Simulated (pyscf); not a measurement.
:HGe–O–GeH₃ [singlet] + H₂ → H₃Ge–O–GeH₃, a multi-bond step (singlet surface; Ge–H, H–H broken, Ge–H, Ge–H, Ge–H formed). Single points on ωB97X-D3(BJ)/def2-SVP structures (PySCF, gas phase). Energies in kcal/mol from the separated reactants.

Small-basis levels: PySCF, no dispersion term, spherical d functions. AM1 to PM7: differences of heats of formation from MOPAC, which are fitted to 298 K values and so differ in kind from electronic energies by zero-point and thermal terms. Cost: rough CPU time at the saddle relative to B3LYP/6-31G*+LANL2DZ, from one job on a shared machine.

```tsv
level	barrier	reaction energy	cost
HF/STO-3G	77.4	-63.9	0.1
HF/3-21G	68.8	-27.8	0.2
MP2/6-31G*+LANL2DZ	56.0	-21.1	0.1
SVWN5/6-31G*+LANL2DZ	33.2	-28.1	0.8
BP86/6-31G*+LANL2DZ	40.9	-21.9	1
B3LYP/3-21G	[?]	-24.2	2
B3LYP/6-31G*+LANL2DZ	47.6	-22.9	1
M06-2X/6-31G*+LANL2DZ	49.1	-26.0	2
B3LYP/6-311+G**+LANL2DZ	48.7	-26.1	1
AM1	35.1	-20.4	–
PM3	58.7	-1.1	–
PM7	[?]	+8.7	–
ωB97M-D3(BJ)/def2-TZVP	[?]	-26.2	–
```

Problem. Fill in the missing entries.

Solution. 
- B3LYP/3-21G, barrier: 51.2
- PM7, barrier: 55.7
- ωB97M-D3(BJ)/def2-TZVP, barrier: 48.0

Against the last row the barrier runs from -14.8 (SVWN5/6-31G*+LANL2DZ) to +29.4 kcal/mol (HF/STO-3G). ωB97M-D3(BJ)/def2-TZVP has limits of its own. A lower saddle (+18.1 kcal/mol at ωB97M-D3(BJ)/def2-TZVP, against +48.0 kcal/mol here) has :HGe–O–GeH₃ + H₂ on both sides, so it gives back the reactants and doesn't form H₃Ge–O–GeH₃. This is the saddle that the search found; another between the same sides may lie lower. In the def2 sets elements up to Kr have no core potential.
